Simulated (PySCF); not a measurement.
# N2 (nitrogen) at wB97X/def2-TZVPPD

What is the energy change on altering one bond length of N2 (nitrogen) at wB97X/def2-TZVPPD? The job is set up through a Python script.

The calculation is run with PySCF 2.14.0.

3 further runs of the same task are left out: 3 set aside as unsound or not needed. Runs told in other sessions of the task aren't counted.

**1. The structure to begin with**

N2 has 2 atoms, charge 0, and is taken as a singlet. SMILES: `N#N`. The coordinates come from a PBE0-D4/def2-TZVP relaxation.

Bond lengths: N1–N2 1.090 Å.

**2. The energy at wB97X/def2-TZVPPD**

Input file job.py:

```python
# N#N
from pyscf import gto, dft

mol = gto.M(
    atom='N 0.465500 -0.150300 0.239800; N -0.465500 0.150300 -0.239800',
    max_memory=1860,
    verbose=3,
    basis='def2-tzvppd',
    spin=0,
)

mf = dft.RKS(mol, xc='wb97x')
mf.grids.level = 5
mf.conv_tol = 1e-10
mf.kernel()
if not mf.converged:
    mf = mf.newton().run(mf.mo_coeff, mf.mo_occ)

etot = mf.e_tot
print('E(%s) = %.9f' % ('WB97X', etot))
```

On the command line:

```
$ OMP_NUM_THREADS=1 python job.py
```

What it wrote:

```text
converged SCF energy = -109.545130627002
E(WB97X) = -109.545130627
```

It took 5.4 s on 1 thread of Arm Neoverse V1, shared host; peak memory 0.34 GiB.

**3. The distorted shape**

Input file run.py:

```python
from pyscf import gto, dft

system = gto.M(
    atom=[
    ('N', (1.210296, -0.390779, 0.623478)),
    ('N', (-0.465500, 0.150300, -0.239800)),
],
    verbose=3,
    spin=0,
    basis='def2-tzvppd',
    max_memory=1860,
)

mf = dft.RKS(system, xc='wb97x')
mf.grids.level = 5
mf.conv_tol = 1e-10
mf.kernel()
if not mf.converged:
    mf = mf.newton().run(mf.mo_coeff, mf.mo_occ)

e_final = mf.e_tot
print('E(%s) = %.9f' % ('WB97X', e_final))
```

On the command line:

```
$ OMP_NUM_THREADS=1 python run.py
```

What it wrote:

```text
converged SCF energy = -109.066358747058
E(WB97X) = -109.066358747
```

Run time: 8.7 s. Hardware: 1 thread of Arm Neoverse V1, shared host; peak memory 0.34 GiB.

**4. Outcome**

Level: wB97X/def2-TZVPPD.

| quantity | value |
| --- | --- |
| first shape: total energy | -109.54513 Eh |
| first shape: dipole moment | 0.00 D |
| first shape: HOMO energy | -14.88 eV |
| first shape: LUMO energy | 2.03 eV |
| first shape: HOMO–LUMO gap | 16.91 eV |
| distorted shape: total energy | -109.06636 Eh |
| distorted shape: dipole moment | 0.00 D |
| distorted shape: HOMO energy | -11.46 eV |
| distorted shape: LUMO energy | -3.59 eV |
| distorted shape: HOMO–LUMO gap | 7.87 eV |
| energy change with the N1–N2 bond stretched from 1.090 to 1.961 Å | 13.028 eV |

With the N1–N2 bond stretched from 1.090 to 1.961 Å the energy rises by 13.03 eV (300 kcal/mol). The first shape isn't relaxed at this level, so the change isn't measured from a minimum. A restricted reference can't describe the breaking bond well at this length.
